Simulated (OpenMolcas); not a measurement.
# CH (SMILES [CH]) at 3 levels

We compute a comparison of 3 runs (ROHF/6-31G*, ROMP2/6-31G*, ROCCSD(T)/6-31G*) of CH. 

The calculation is run with OpenMolcas 26.06.

### 1 The molecule

CH: 2 atoms, total charge 0, spin state doublet. As SMILES, `[CH]`. The shape is that of a GFN2-xTB optimisation.

Bond lengths: C1–H2 1.114 Å.

### 2 A single-point energy at ROHF/6-31G(d) (spherical functions) (run 1)

Input file step1.input:

```
&GATEWAY
 BasLib = $CurrDir
 Coord
 2
 angstrom
 C        0.000000       0.000000       0.000000
 H        0.000000       0.000000       1.114340
 Basis = 6-31Gs
 Group = NoSym

&SEWARD

&SCF
 UHF
 Spin = 2
 PrOrbitals = 1 1

&RASSCF
 FileOrb = $Project.UnaOrb
 Spin = 2
 Nactel = 1 0 0
 Inactive = 3
 Ras2 = 1
 OutOrbitals = Canonical
 OrbListing = Nothing
```

The basis set 6-31G* is read from a file made from the Basis Set Exchange's data (not shown).

The run is started by

```console
$ export MOLCAS_MEM=1860
$ pymolcas step1.input > step1.log
```

The program printed:

```text
--- Start Module: gateway ---
[...]
--- Stop Module: gateway /rc=_RC_ALL_IS_WELL_ ---
[...]
      Basis functions           16
[...]
--- Start Module: scf ---
[...]
       Convergence after  10 Iterations
[...]
::    Total SCF energy                                -38.2645085284
[...]
      Total spin, S                                     0.5029409450
[...]
--- Stop Module: scf /rc=_RC_ALL_IS_WELL_ ---
--- Start Module: rasscf ---
[...]
      Number of active orbitals                  1
[...]
      Spin quantum number                      0.5
[...]
      Active orbitals                            1
[...]
      Number of CSFs                             1
[...]
      Number of root(s) required                 1
[...]
      Convergence after  7 iterations
[...]
      printout of CI-coefficients larger than  0.05 for root  1
      energy=     -38.260952
      conf/sym  1     Coeff  Weight
             1  u   1.00000 1.00000
      Natural orbitals and occupation numbers for root  1
      sym 1:   1.000000
      ************************************************************************************************************************
      *                                                    Final results                                                     *
[...]
::    RASSCF root number  1 Total energy:    -38.26095234
[...]
      Total electronic charge=    7.000000
      Total            charge=   -0.000000
[...]
      Dipole Moment (debye):
      Origin of the operator (angstrom)=    0.0000    0.0000    0.0863
                   X=  1.0077E-15               Y=  5.1631E-13               Z=  1.5723E+00           Total=  1.5723E+00
      Quadrupole Moment (debye*angstrom):
[...]
--- Stop Module: rasscf /rc=_RC_ALL_IS_WELL_ ---
[...]
```

It took 2.2 s on 1 thread of Arm Neoverse V1, shared host; peak memory 0.37 GiB.

### 3 A single-point energy at ROMP2/6-31G(d) (spherical functions) (run 2)

Input file calc.input:

```
* CH ROMP2
>>> EXPORT MOLCAS_PRINT=2

&GATEWAY
 BasLib
 $CurrDir
 Coord
 2
 angstrom
 C        0.000000       0.000000       0.000000
 H        0.000000       0.000000       1.114340
 Basis
 6-31Gs
 Group
 NoSym

&SEWARD

&SCF
 UHF
 Spin
 2
 Thresholds
 1e-10 1e-07 1e-07 1e-05
 PrOrbitals
 1 1

&RASSCF
 FileOrb
 $Project.UnaOrb
 Spin
 2
 Nactel
 1 0 0
 Inactive
 3
 Ras2
 1
 OutOrbitals
 Canonical
 OrbListing
 Nothing

&CASPT2
 IPEA
 0.0
 Frozen
 1
```

The basis set 6-31G* is read from a file made from the Basis Set Exchange's data (not shown).

The run is started by

```console
$ export MOLCAS_MEM=1860
$ pymolcas calc.input > calc.log
```

The program printed:

```text
--- Start Module: gateway ---
[...]
--- Stop Module: gateway /rc=_RC_ALL_IS_WELL_ ---
[...]
      Basis functions           16
[...]
       Convergence after  12 Iterations
[...]
::    Total SCF energy                                -38.2645085284
[...]
      Total spin, S                                     0.5029409549
[...]
--- Start Module: rasscf ---
[...]
      Number of active orbitals                  1
[...]
      Spin quantum number                      0.5
[...]
      Active orbitals                            1
[...]
      Number of CSFs                             1
[...]
      Number of root(s) required                 1
[...]
      Convergence after  7 iterations
[...]
      printout of CI-coefficients larger than  0.05 for root  1
      energy=     -38.260952
      conf/sym  1     Coeff  Weight
             1  u   1.00000 1.00000
      Natural orbitals and occupation numbers for root  1
      sym 1:   1.000000
      ************************************************************************************************************************
      *                                                    Final results                                                     *
[...]
::    RASSCF root number  1 Total energy:    -38.26095234
[...]
      Total electronic charge=    7.000000
      Total            charge=   -0.000000
[...]
      Dipole Moment (debye):
      Origin of the operator (angstrom)=    0.0000    0.0000    0.0863
                   X= -5.0655E-14               Y= -3.0630E-13               Z=  1.5723E+00           Total=  1.5723E+00
      Quadrupole Moment (debye*angstrom):
[...]
--- Stop Module: rasscf /rc=_RC_ALL_IS_WELL_ ---
--- Start Module: caspt2 ---
[...]
      E2 (Variational):          -0.0786870777
      Total energy:             -38.3396394162
[...]
      Reference weight:           0.97040
[...]
::    CASPT2 Root  1     Total energy:    -38.33963942
[...]
```

Run time: 2.4 s. Hardware: 1 thread of Arm Neoverse V1, shared host; peak memory 0.37 GiB.

### 4 A single-point energy at ROCCSD(T)/6-31G(d) (spherical functions) (run 3)

Input file calc.input:

```
&GATEWAY
BasLib = $CurrDir
Coord
2
angstrom
C        0.000000       0.000000       0.000000
H        0.000000       0.000000       1.114340
Basis = 6-31Gs
Group = NoSym
&SEWARD
&SCF
UHF
Spin = 2
Thresholds = 1e-10 1e-07 1e-07 1e-05
PrOrbitals = 1 1
&RASSCF
FileOrb = $Project.UnaOrb
Spin = 2
Nactel = 1 0 0
Inactive = 3
Ras2 = 1
OutOrbitals = Canonical
OrbListing = Nothing
&MOTRA
JobIph
Frozen = 1
&CCSDT
CCT
Triples = 3
Iterations = 80
Accuracy = 1e-08
Extrapolation = 5 4
```

The basis set 6-31G* is read from a file made from the Basis Set Exchange's data (not shown).

The run is started by

```console
$ export MOLCAS_MEM=1860
$ pymolcas calc.input > calc.log
```

The program printed:

```text
--- Start Module: gateway ---
[...]
--- Stop Module: gateway /rc=_RC_ALL_IS_WELL_ ---
[...]
      Basis functions           16
[...]
       Convergence after  12 Iterations
[...]
::    Total SCF energy                                -38.2645085284
[...]
      Total spin, S                                     0.5029409549
[...]
      Number of active orbitals                  1
[...]
      Spin quantum number                      0.5
[...]
      Active orbitals                            1
[...]
      Number of CSFs                             1
[...]
      Number of root(s) required                 1
[...]
      Convergence after  7 iterations
[...]
      printout of CI-coefficients larger than  0.05 for root  1
      energy=     -38.260952
      conf/sym  1     Coeff  Weight
             1  u   1.00000 1.00000
      Natural orbitals and occupation numbers for root  1
      sym 1:   1.000000
      ************************************************************************************************************************
      *                                                    Final results                                                     *
[...]
::    RASSCF root number  1 Total energy:    -38.26095234
[...]
      Total electronic charge=    7.000000
      Total            charge=   -0.000000
[...]
      Dipole Moment (debye):
      Origin of the operator (angstrom)=    0.0000    0.0000    0.0863
                   X= -5.0655E-14               Y= -3.0630E-13               Z=  1.5723E+00           Total=  1.5723E+00
      Quadrupole Moment (debye*angstrom):
[...]
--- Start Module: motra ---
[...]
--- Start Module: ccsdt ---
[...]
      Convergence after                    16  Iterations
      Total energy (diff) :     -38.36051540      -0.00000000
[...]
 METHOD                       : CCSD+T(CCSD)+<T3(1)WT1>+<T3(1)UT2> = CCSD(T)
[...]
       CCSD     =       -38.3605154020750
[...]
```

Run time: 2.4 s. Hardware: 1 thread of Arm Neoverse V1, shared host; peak memory 0.37 GiB.

### 5 All runs side by side

| run | level | frozen core orbitals | SCF convergence threshold | cc max iter | energy (Eh) | wall time |
| --- | --- | --- | --- | --- | --- | --- |
| 1 | ROHF/6-31G* (spherical functions) | – | – | – | -38.260952 | 2.2 s |
| 2 | ROMP2/6-31G* (spherical functions) | 1 | 1e-10 | – | -38.339639 | 2.4 s |
| 3 | ROCCSD(T)/6-31G* (spherical functions) | 1 | 1e-10 | 80 | -38.362210 | 2.4 s |

### 6 Results

| quantity | value |
| --- | --- |
| run 3: total energy | -38.36221 Eh |
| run 3: (T) correction | -1.69 mEh |

All runs together took 7 s, the longest 2.4 s.
